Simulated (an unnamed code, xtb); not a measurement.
Isomers of C4H8NP in order of energy

3 gas-phase structures of C4H8NP, from a drawn sample of its isomers (lower ones may exist). Each was relaxed with GFN2-xTB; where two conformers were screened, the lower at r2SCAN-D4/def2-SVP//GFN2-xTB is listed:

A. `CC1=C(C)P1N`, a singlet
B. `CCN(C)C#P`, a singlet
C. `CPCCC#N`, a singlet

Task: Make a reasoned guess at their ranking by r2SCAN-D4/def2-SVP//GFN2-xTB single-point energy.

Result: Calculated order at r2SCAN-D4/def2-SVP//GFN2-xTB: C (0.0), B (61.0), A (66.2) kJ/mol.

Energies above the lowest of each column, in kJ/mol; the last columns are at r2SCAN-D4/def2-SVP geometries:

```csv
structure,GFN2-xTB,HF/STO-3G,r2SCAN-D4/def2-SVP//GFN2-xTB,r2SCAN-D4/def2-SVP,CCSD(T)/def2-SVP + ΔMP2/def2-TZVPP
C,0.0,0.0,0.0,0.0,0.0
B,3.1,207.7,61.0,64.0,97.4
A,35.2,218.8,66.2,57.0,73.1
```

Every level run on C puts it lowest or level with the lowest. CCSD(T)/def2-SVP + ΔMP2/def2-TZVPP orders those it was run on as C (0.0), A (73.1), B (97.4) kJ/mol. Flexible structures stand in one conformer each, not always the lowest. The ΔMP2 step shifts differences by up to 45.3 kJ/mol, which makes them less sure. ΔMP2 is the change of the MP2 energy from the smaller to the larger basis.

Programs: unnamed code, xtb 6.7.1.

Wall-clock times with 14 atoms in the input: unnamed code (15 runs), 0.43 to 72 s each. They ran on 2 threads of Intel Xeon at 2.7 GHz. The hosts were shared with other jobs. The unnamed code was a development build.
